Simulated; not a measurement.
Reactions of C$_{3}$H$_{5}$F$_{2}$N, SMILES `C=NC(C)(F)F`.

Isolated molecules relaxed with PBE0-D4/def2-TZVP; ΔE leaves out vibrations. CBS: MP2 limit from def2 TZ/QZ plus the TZ coupled-cluster correction, frozen cores. This one scheme is used for every species, atoms too. Open shells (•) are unrestricted, without spin–orbit coupling. Spin–orbit coupling would lower the free atoms: a little for C, F. Each species was taken in one conformer, which may not be the lowest.

Order these by ΔE at CCSD(T)/CBS, lowest first. (An estimate is asked.)
A. `C=NC(C)(F)F` + NH₃ → `C=NC(C)(N)F` + H–F
B. `C=NC(C)(F)F` + HCl → `CC(F)(F)Cl` + `C=N`
C. `C=NC(C)(F)F` + H–F → `CC(F)(F)F` + `C=N`
D. `C=NC(C)(F)F` → `F[C]F` + `C=NC`
E. `C=NC(C)(F)F` → 3 C• + 2 F• + 5 H• + N•

A (-0.4 kcal/mol), C (+1.8 kcal/mol), B (+9.1 kcal/mol), D (+71.4 kcal/mol), E (+1058.5 kcal/mol).

Largest T1 diagnostic: 0.017, for `F[C]F`.

Wall-clock times of runs on species here: PBE0-D4/def2-TZVP relaxation (10 runs), 0.65 to 66 s each. They ran on 2 to 4 threads of various AMD EPYC, Arm Neoverse and Intel Xeon processors (where recorded). Some shared hosts; development build.
